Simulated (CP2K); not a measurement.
**AM1 run of BF (SMILES [B]F)**

Aim: the vertical electron affinity of BF at AM1, from 2 runs. 

The calculation is run with CP2K 2026.2.

### 1 The structure to begin with

BF: 2 atoms, total charge 0, spin state singlet. As SMILES, `[B]F`. The shape is that of a PBE0-D4/def2-TZVP optimisation.

Bond lengths: B1–F2 1.263 Å.

### 2 The energy at AM1

job.inp reads:

```
&global
 project_name job
 run_type ENERGY
 print_level MEDIUM
&end global
&force_eval
 method QUICKSTEP
 &dft
  charge 0
  multiplicity 1
  &qs
   method AM1
   eps_default 1.0E-10
   &se
    &coulomb
     cutoff [angstrom] 50
     rc_range [angstrom] 0
    &end coulomb
    &exchange
     cutoff [angstrom] 50
     rc_range [angstrom] 0
    &end exchange
   &end se
  &end qs
  &poisson
   periodic NONE
   poisson_solver ANALYTIC
  &end poisson
  ! SCF settings
  &scf
   scf_guess ATOMIC
   eps_scf 1.0E-07
   max_scf 150
   &diagonalization
    algorithm STANDARD
   &end diagonalization
   &mixing
    method DIRECT_P_MIXING
    alpha 0.4
   &end mixing
  &end scf
  &print
   &moments
    periodic F
    reference COM
    max_moment 1
   &end moments
   &mo ON
    energies T
    occupation_numbers T
    ndigits 6
    &each
     qs_scf 0
    &end each
    add_last NUMERIC
   &end mo
   &hirshfeld OFF
   &end hirshfeld
  &end print
 &end dft
 &subsys
  ! box in angstrom
  &cell
   abc [angstrom] 12 12 13.3
   periodic NONE
  &end cell
  &coord
   B      0.000000     0.000000    -0.009350
   F      0.000000     0.000000     1.253740
  &end coord
  &topology
   &center_coordinates
   &end center_coordinates
  &end topology
 &end subsys
&end force_eval
```

On the command line:

```
$ OMP_NUM_THREADS=1 cp2k.psmp -i job.inp -o job.out
```

Log:

```text
CP2K| version string:                                       CP2K version 2026.2
[...]
 GLOBAL| Method name                                                        CP2K
[...]
 GLOBAL| Run type                                                         ENERGY
[...]
                             - Atoms:                                          2
[...]
                             - Spherical basis functions:                      8
[...]
 Number of electrons:                                                         10
[...]
     1 P_Mix/Diag. 0.40E+00    0.0     1.17258885       -18.4108988331 -1.84E+01
[...]
    15 DIIS/Diag.  0.14E-06    0.0     0.00000008       -20.4015251426 -7.82E-14
  *** SCF run converged in    15 steps ***
  Core-core repulsion energy [eV]:                            192.44685118035801
  Core Hamiltonian energy [eV]:                              -923.05259871232556
  Two-electron integral energy [eV]:                          350.90403123657126
  Electronic energy [eV]:                                    -747.60058309403996
  Total energy [eV]:                                         -555.15373191368190
  Atomic reference energy [eV]:                               552.71150434323852
  Heat of formation [kcal/mol]:                               -56.31911016674655
[...]
 SE_DIPOLE| Moment [Debye]          0.00000000      -0.00000000      -0.29293233
 SE_DIPOLE| Derivative [a.u.]       0.00000000       0.00000000       0.00000000
 ENERGY| Total FORCE_EVAL ( QS ) energy [hartree]            -20.401525142570929
[...]
```

Run time: 0.22 s. Hardware: 1 thread of Arm Neoverse V2, shared host.

### 3 The doublet anion at the same level

mol.inp reads:

```
&GLOBAL
 PROJECT_NAME mol
 RUN_TYPE ENERGY
 PRINT_LEVEL MEDIUM
&END GLOBAL

&FORCE_EVAL
 METHOD Quickstep
 &DFT
  CHARGE -1
  MULTIPLICITY 2
  LSD T
  &QS
   METHOD AM1
   EPS_DEFAULT 1.0E-10
   &SE
    &COULOMB
     CUTOFF [angstrom] 50
     RC_RANGE [angstrom] 0
    &END COULOMB
    &EXCHANGE
     CUTOFF [angstrom] 50
     RC_RANGE [angstrom] 0
    &END EXCHANGE
   &END SE
  &END QS
  &POISSON
   PERIODIC NONE
   POISSON_SOLVER ANALYTIC
  &END POISSON
  &SCF
   SCF_GUESS ATOMIC
   EPS_SCF 1.0E-07
   MAX_SCF 150
   &DIAGONALIZATION
    ALGORITHM STANDARD
   &END DIAGONALIZATION
   &MIXING
    METHOD DIRECT_P_MIXING
    ALPHA 0.4
   &END MIXING
  &END SCF
  &PRINT
   &MOMENTS
    PERIODIC F
    REFERENCE COM
    MAX_MOMENT 1
   &END MOMENTS
   &MO ON
    ENERGIES T
    OCCUPATION_NUMBERS T
    NDIGITS 6
    &EACH
     QS_SCF 0
    &END EACH
    ADD_LAST NUMERIC
   &END MO
   &HIRSHFELD OFF
   &END HIRSHFELD
  &END PRINT
 &END DFT
 &SUBSYS
  &CELL
   ABC 12 12 13.3
   PERIODIC NONE
  &END CELL
  &COORD
   B      0.000000     0.000000    -0.009350
   F      0.000000     0.000000     1.253740
  &END COORD
  &TOPOLOGY
   &CENTER_COORDINATES
   &END CENTER_COORDINATES
  &END TOPOLOGY
 &END SUBSYS
&END FORCE_EVAL
```

On the command line:

```
$ OMP_NUM_THREADS=1 cp2k.psmp -i mol.inp -o mol.out
```

Log:

```text
CP2K| version string:                                       CP2K version 2026.2
[...]
 GLOBAL| Method name                                                        CP2K
[...]
 GLOBAL| Run type                                                         ENERGY
[...]
                             - Atoms:                                          2
[...]
                             - Spherical basis functions:                      8
[...]
 Number of electrons:                                                          6
[...]
     1 P_Mix/Diag. 0.40E+00    0.0     0.56250000       -18.7215281321 -1.87E+01
[...]
    15 DIIS/Diag.  0.12E-06    0.0     0.00000009       -20.3068462605 -1.84E-12
  *** SCF run converged in    15 steps ***
  Core-core repulsion energy [eV]:                            192.44685118035801
  Core Hamiltonian energy [eV]:                              -946.99487919814999
  Two-electron integral energy [eV]:                          403.94127901423593
  Electronic energy [eV]:                                    -745.02423969103211
  Total energy [eV]:                                         -552.57738851067393
  Atomic reference energy [eV]:                               552.71150434323852
  Heat of formation [kcal/mol]:                                 3.09278481691035
[...]
 SE_DIPOLE| Moment [Debye]          0.00000000      -0.00000000      -4.05466814
 SE_DIPOLE| Derivative [a.u.]       0.00000000       0.00000000       0.00000000
 ENERGY| Total FORCE_EVAL ( QS ) energy [hartree]            -20.306846260504912
[...]
```

It took 0.22 s on 1 thread of Arm Neoverse V2, shared host.

### 4 Outcome

At AM1:

| quantity | value |
| --- | --- |
| singlet BF: total energy | -20.40153 Eh |
| singlet BF: dipole moment | 0.29 D |
| singlet BF: HOMO energy | -11.45 eV |
| singlet BF: heat of formation | -56.3 kcal/mol |
| doublet anion: total energy | -20.30685 Eh |
| doublet anion: HOMO energy (highest over α and β) | 2.51 eV |
| doublet anion: heat of formation | 3.1 kcal/mol |
| vertical electron affinity (to the doublet anion) | -2.576 eV |

The anion lies 2.58 eV (249 kJ/mol) above the neutral: the electron isn't bound at this level. The HOMO (doublet anion) lies at positive energy, 2.51 eV: the electron is unbound at this level or held by a compact basis; values depend on the basis.
